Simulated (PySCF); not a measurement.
Zinc-blende AlN (metastable phase), treated with EOM-CCSD (GTH pseudopotentials, Gaussian basis, TZ basis; PySCF).

Direct gaps at three different k-points, X, Γ and L in turn (at the measured cell, 10.503 Å³/atom), each from a mesh centred on that point; throughout: k mesh 3×3×3, orbitals correlated 14:

| run | k center (frac) | k evaluated (frac) | gap over the k-points evaluated (eV) |
|---|---|---|---|
| 1 | 0.5, 0, 0.5 | [0.5, 0, 0.5] | 6.290 |
| 2 | 0×0×0 | [0, 0, 0] | 5.142 |
| 3 | 0.5, 0.5, 0.5 | [0.5, 0.5, 0.5] | 9.168 |

In the column gap over the k-points evaluated (eV) the first row differs from the last by -2.878 and the next to last by -4.026.

These differences are mostly the dispersion of the bands, not a convergence error. All three gaps come from one mesh size without extrapolation to the infinite crystal, so their absolute values still carry a finite-size error.
